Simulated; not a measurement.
Scan of AlH₃⁺, doublet

Starting geometry (PBE0/def2-TZVP stationary point for this spin, not checked as a minimum):

```yaml
atoms:
  - { symbol: Al, position_ang: [0.0000, 0.0571, 0.0000] }
  - { symbol: H, position_ang: [0.0000, 0.2262, -1.5512] }
  - { symbol: H, position_ang: [0.0000, 0.2262, 1.5512] }
  - { symbol: H, position_ang: [0.0000, -1.9820, 0.0000] }
```

From there all distances are scaled together; atoms are numbered as listed. Energies are in kJ/mol, counted from the starting geometry at the same level.

Basis aug-cc-pVDZ. Correlated methods freeze the noble-gas cores. Active spaces: valence = (5e, 7o) chosen from the atoms' valence shells.

Runs in a small pair space aren't shown, since their orbitals change along the scan.

Full CI is exact within this basis and frozen core; it isn't the basis-set limit.

```tsv
scale of all distances	CASSCF (valence space)
0.868	111.0
1.000	0.0
1.110	20.6
1.318	149.8
1.488	243.7
1.782	296.2
2.032	299.7
2.409	301.5
```

Problem. Estimate the full CI curve in aug-cc-pVDZ from this one, knowing how CASSCF (valence space) errs.

Solution. The computed full CI values, in kJ/mol from the starting point, and the error of CASSCF (valence space) against them:
```
scale of all distances  full CI  CASSCF (valence space) less full CI
                 0.868     99.3                                 11.7
                 1.000      0.0                                  0.0
                 1.110     31.6                                -11.0
                 1.318    182.9                                -33.1
                 1.488    296.5                                -52.8
                 1.782    375.9                                -79.7
                 2.032    387.6                                -87.9
                 2.409    393.3                                -91.8
```

CASSCF lacks dynamic correlation, of which the bound molecule has more, so its curve rises 91.8 kJ/mol too little out to 2.409.

These errors take the starting point as zero, where CASSCF (valence space) itself lies 97.8 kJ/mol above full CI in total energy. In total energy its miss is smallest, 6.1 kJ/mol, at 2.409 and largest, 109.5 kJ/mol, at 0.868. So where the relative error is largest, the method lies nearer the reference than at the start.

Cost: 168 timed runs behind this (inputs of 4 atoms; 1 unconverged or failed) lasted 1.1 s to 4.9 min of wall time each (median 7.8 s), on one thread of Intel Xeon at 2.5 GHz. Among them: PBE/aug-cc-pVDZ (8 runs), 2.7 to 19 s each; PBE0/aug-cc-pVDZ (8 runs), 2.5 to 15 s each. Launch command: `dft run in.yaml --threads 1 --pin off --events-out ev --progress --plain --max-ram 2393MiB`. The times give a sense of scale, and aren't a controlled comparison. The hosts were shared, so the times are rough. The program was a development build.
